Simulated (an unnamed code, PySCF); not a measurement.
Pair of molecules: HCl (SMILES Cl) (first 2 atoms) with H2S (SMILES S); geometry from B3LYP-D3(BJ)/def2-TZVP.
(charge 0, multiplicity 1):
```csv
atom,x (Å),y (Å),z (Å)
Cl,0.5536,0.1862,-0.6266
H,0.4726,0.3489,0.6605
S,0.2802,0.4293,3.0391
H,-0.8509,-0.2950,3.0163
H,1.0503,-0.6622,3.1824
```

Monomers are frozen at their geometry in the pair; levels with a basis set take the counterpoise correction. Rows marked so take none.

Rows in 3-21G, 6-31G* carry no dispersion term and start afresh at each structure (6-31G* with six Cartesian d functions).

Run with the unnamed code; PySCF for 3-21G rows, 6-31G* rows. Each number belongs to the level named beside it.

### Question
One of these levels gives -5.55 kcal/mol for the interaction energy. Which one is it?
A. HF/6-31G* (no counterpoise)
B. HF/aug-cc-pV(D+d)Z
C. B3LYP/3-21G (no counterpoise)
D. revPBE/def2-TZVPPD

### Answer
C, B3LYP/3-21G (no counterpoise). The others give -1.27 (HF/6-31G* (no counterpoise)), -0.79 (HF/aug-cc-pV(D+d)Z), -2.62 (revPBE/def2-TZVPPD)
